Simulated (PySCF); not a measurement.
## Telling isomers of C₃H₆O₃ apart by NMR

PySCF calculation with coordinates at the GFN2-xTB level, GIAO PBE0/pcSseg-1 shieldings and B3LYP/pcJ-1 coupling constants (spin–dipole term left out of most H,H and C,H couplings); in vacuum, fast rotation and ring inversion assumed for equivalent nuclei, single conformer, no relativistic terms.

Referencing at the same level of theory: TMS for 1H and 13C. Multiplet labels drop J under 1 Hz and among equivalent protons, and merge close values. Unscaled 3J(H,H) run several per cent high. Shifts are as computed. Against solution values, carbons near 30 ppm lie about +3 ppm off and those near 130 ppm about +5 ppm. Of 1211 compounds with measured shifts, 218 miss one by over three times the rms of a fit or turn the order of signals round; such compounds aren't used in these exercises.

(1) Tabulate the signals of `C1OCOCO1`, `COC(=O)OC` and their relative energies.

(2) What is the quickest way to tell C1OCOCO1 from COC(=O)OC?

Results:

(1) 
```tsv
SMILES	carbon types	δC	δH	E rel. (kcal/mol)
C1OCOCO1	3×CH2	96.2	5.23 (s, 6H)	24.6
COC(=O)OC	1×C 2×CH3	164.7, 56.5	3.89 (s, 6H)	0.0
```

Energies are electronic energies at PBE0/pcSseg-1 on these geometries, without zero-point or thermal terms, each for the one conformer computed, which needn't be the lowest.

(2) Count the carbon signals: 1 against 2. The first has an sp3 carbon bearing two oxygens (CH2) at 96.2 ppm, the second a carbonate carbon (C) at 164.7 ppm. In the proton spectra the most deshielded non-exchanging signals are 5.23 (s, 6H) and 3.89 (s, 6H).

Wall times with 12 atoms in the input: PBE0/pcSseg-1 NMR shielding (2 runs), 10 to 12 s each; B3LYP/pcJ-1 indirect spin-spin coupling (2 runs), 24 s each. They ran on one thread (processor not recorded). Each time covers all that its run computed.
